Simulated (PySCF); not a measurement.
# CCSD(T)/STO-3G run of N2 (nitrogen)

Aim: the energy change on altering one bond length of N2 (nitrogen) at CCSD(T)/STO-3G, from 2 runs. The job is set up through a Python script.

The results are computed with PySCF 2.14.0.

15 further runs of the same task are left out: 6 that didn't finish, 9 set aside as unsound or not needed.

## 1. The structure to begin with

The species is N2 (2 atoms), meant as a singlet with charge 0. As SMILES, `N#N`. The coordinates come from a PBE0-D4/def2-TZVP relaxation.

Bond lengths: N1–N2 1.090 Å.

## 2. The energy at CCSD(T)/STO-3G

Input file job.py:

```python
from pyscf import gto, scf, cc

mol = gto.M(
    atom='''
N        0.465500      -0.150300       0.239800
N       -0.465500       0.150300      -0.239800
''',
    max_memory=1860,
    basis='sto-3g',
    verbose=4,
    charge=0,
)

mf = scf.RHF(mol)
mf.conv_tol = 1e-10
mf.kernel()
if not mf.converged:
    mf = mf.newton().run(mf.mo_coeff, mf.mo_occ)

mycc = cc.CCSD(mf, frozen=2)
mycc.kernel()
e_t = mycc.ccsd_t()
e_final = mycc.e_tot + e_t
print('Final energy', e_final)
```

Run with:

```bash
OMP_NUM_THREADS=1 python job.py
```

The program printed:

```text
PySCF version 2.14.0

[INPUT] num. atoms = 2
[INPUT] num. electrons = 14
[INPUT] charge = 0
[INPUT] spin (= nelec alpha-beta = 2S) = 0
[INPUT] symmetry False subgroup None
[INPUT] Mole.unit = angstrom
[INPUT] Symbol           X                Y                Z      unit          X                Y                Z       unit  Magmom
[INPUT]  1 N      0.465500000000  -0.150300000000   0.239800000000 AA    0.879667510985  -0.284025836522   0.453156324671 Bohr   0.0
[INPUT]  2 N     -0.465500000000   0.150300000000  -0.239800000000 AA   -0.879667510985   0.284025836522  -0.453156324671 Bohr   0.0

nuclear repulsion = 23.7983417806894
number of shells = 6
number of NR pGTOs = 30
number of NR cGTOs = 10
basis = sto-3g
ecp = {}

******** <class 'pyscf.scf.hf.RHF'> ********
method = RHF
initial guess = minao
damping factor = 0
level_shift factor = 0
DIIS = <class 'pyscf.scf.diis.CDIIS'>
diis_start_cycle = 1
diis_space = 8
diis_damp = 0
SCF conv_tol = 1e-10
SCF conv_tol_grad = None
SCF max_cycles = 50
direct_scf = True
direct_scf_tol = 1e-13
Set gradient conv threshold to 1e-05
Initial guess from minao.
init E= -107.698327053549
  HOMO = -0.325257291727066  LUMO = 0.167958941546905  gap/eV = 13.42110
cycle= 1 E= -107.49326338211  delta_E= 0.205  |g|= 0.0456  |ddm|= 2.37
  HOMO = -0.540863809252658  LUMO = 0.285164945599002  gap/eV = 22.47739
cycle= 2 E= -107.493376970714  delta_E= -0.000114  |g|= 0.00389  |ddm|= 0.0322
  HOMO = -0.541421964839734  LUMO = 0.284978786115883  gap/eV = 22.48751
cycle= 3 E= -107.493380184849  delta_E= -3.21e-06  |g|= 0.000512  |ddm|= 0.00756
  HOMO = -0.541529029445185  LUMO = 0.28494765984445  gap/eV = 22.48958
cycle= 4 E= -107.493380274885  delta_E= -9e-08  |g|= 9.89e-09  |ddm|= 0.00153
  HOMO = -0.541529024822398  LUMO = 0.284947666065137  gap/eV = 22.48958
cycle= 5 E= -107.493380274885  delta_E= -2.84e-14  |g|= 7.67e-13  |ddm|= 9.47e-09
  HOMO = -0.541529024821624  LUMO = 0.284947666065938  gap/eV = 22.48958
Extra cycle  E= -107.493380274885  delta_E= -8.53e-14  |g|= 1.7e-13  |ddm|= 1.68e-12
converged SCF energy = -107.493380274885

******** <class 'pyscf.cc.ccsd.CCSD'> ********
CC2 = 0
CCSD nocc = 5, nmo = 8
frozen orbitals 2
max_cycle = 50
direct = 0
conv_tol = 1e-07
conv_tol_normt = 1e-05
diis_space = 6
diis_start_cycle = 0
diis_start_energy_diff = 1e+09
Init t2, MP2 energy = -107.644147161597  E_corr(MP2) -0.150766886711129
Init E_corr(CCSD) = -0.150766886711129
cycle = 1  E_corr(CCSD) = -0.145204070846739  dE = 0.00556281586  norm(t1,t2) = 0.0242249
cycle = 2  E_corr(CCSD) = -0.148347158868208  dE = -0.00314308802  norm(t1,t2) = 0.0131002
cycle = 3  E_corr(CCSD) = -0.15006779257897  dE = -0.00172063371  norm(t1,t2) = 0.00664818
cycle = 4  E_corr(CCSD) = -0.150544984706794  dE = -0.000477192128  norm(t1,t2) = 0.00139957
cycle = 5  E_corr(CCSD) = -0.150454366026941  dE = 9.06186799e-05  norm(t1,t2) = 0.000248942
cycle = 6  E_corr(CCSD) = -0.150465195132919  dE = -1.0829106e-05  norm(t1,t2) = 6.40561e-05
cycle = 7  E_corr(CCSD) = -0.150467357932715  dE = -2.1627998e-06  norm(t1,t2) = 8.31895e-06
cycle = 8  E_corr(CCSD) = -0.150467112325905  dE = 2.4560681e-07  norm(t1,t2) = 2.09313e-06
cycle = 9  E_corr(CCSD) = -0.150467173621422  dE = -6.12955171e-08  norm(t1,t2) = 6.54267e-07
CCSD converged
E(CCSD) = -107.6438474485068  E_corr = -0.1504671736214224
CCSD(T) correction = -0.00168189833768765
Final energy -107.64552934684453
```

It took 0.66 s on 1 thread of Arm Neoverse V1, shared host; peak memory 0.1 GiB.

## 3. The distorted shape at the same level

Input file input.py:

```python
from pyscf import gto, scf, cc

system = gto.M(
    atom=[
    ('N', (0.651726, -0.210428, 0.335733)),
    ('N', (-0.465500, 0.150300, -0.239800)),
],
    basis='sto-3g',
    max_memory=1860,
    verbose=4,
)

myscf = scf.RHF(system)
myscf.conv_tol = 1e-10
myscf.kernel()
if not myscf.converged:
    myscf = myscf.newton().run(myscf.mo_coeff, myscf.mo_occ)

mycc = cc.CCSD(myscf, frozen=2)
mycc.kernel()
e_t = mycc.ccsd_t()
e_tot = mycc.e_tot + e_t
print('Final energy', e_tot)
```

Run with:

```bash
OMP_NUM_THREADS=1 python input.py
```

The program printed:

```text
PySCF version 2.14.0

[INPUT] num. atoms = 2
[INPUT] num. electrons = 14
[INPUT] charge = 0
[INPUT] spin (= nelec alpha-beta = 2S) = 0
[INPUT] symmetry False subgroup None
[INPUT] Mole.unit = angstrom
[INPUT] Symbol           X                Y                Z      unit          X                Y                Z       unit  Magmom
[INPUT]  1 N      0.651726000000  -0.210428000000   0.335733000000 AA    1.231583648258  -0.397651288940   0.634443420979 Bohr   0.0
[INPUT]  2 N     -0.465500000000   0.150300000000  -0.239800000000 AA   -0.879667510985   0.284025836522  -0.453156324671 Bohr   0.0

nuclear repulsion = 19.8314942374375
number of shells = 6
number of NR pGTOs = 30
number of NR cGTOs = 10
basis = sto-3g
ecp = {}

[... 29 lines left out ...]
converged SCF energy = -107.4287275449
[... 12 lines left out ...]
Init t2, MP2 energy = -107.677697925714  E_corr(MP2) -0.248970380814131
[... 13 lines left out ...]
CCSD converged
[... 2 lines left out ...]
Final energy -107.65061411327635
```

Wall time 0.7 s (1 thread of Arm Neoverse V1, shared host); peak memory 0.1 GiB.

## 4. Summary of results

Level: CCSD(T)/STO-3G, 2 core orbitals frozen.

```
                                                         quantity          value
                                        first shape: total energy  -107.64553 Eh
                first shape: dipole moment (Hartree–Fock density)         0.00 D
                 first shape: HOMO energy (Hartree–Fock orbitals)      -14.74 eV
                 first shape: LUMO energy (Hartree–Fock orbitals)        7.75 eV
               first shape: HOMO–LUMO gap (Hartree–Fock orbitals)       22.49 eV
         first shape: correlation energy (2 core orbitals frozen)     -152.1 mEh
                                      first shape: (T) correction      -1.68 mEh
                                       first shape: T1 diagnostic          0.003
                                    distorted shape: total energy  -107.65061 Eh
            distorted shape: dipole moment (Hartree–Fock density)         0.00 D
             distorted shape: HOMO energy (Hartree–Fock orbitals)      -12.21 eV
             distorted shape: LUMO energy (Hartree–Fock orbitals)        5.48 eV
           distorted shape: HOMO–LUMO gap (Hartree–Fock orbitals)       17.69 eV
     distorted shape: correlation energy (2 core orbitals frozen)     -221.9 mEh
                                  distorted shape: (T) correction      -2.51 mEh
                                   distorted shape: T1 diagnostic          0.005
energy change with the N1–N2 bond stretched from 1.090 to 1.308 Å      -0.138 eV
```

**Reading.** With the N1–N2 bond stretched from 1.090 to 1.308 Å the energy falls by 0.14 eV (3.2 kcal/mol). The first shape isn't relaxed at this level, so the change isn't measured from a minimum. The minimal basis adds a large error of its own. The triples (first shape) make up 1.1 % of the correlation energy. The triples (distorted shape) make up 1.1 % of the correlation energy.
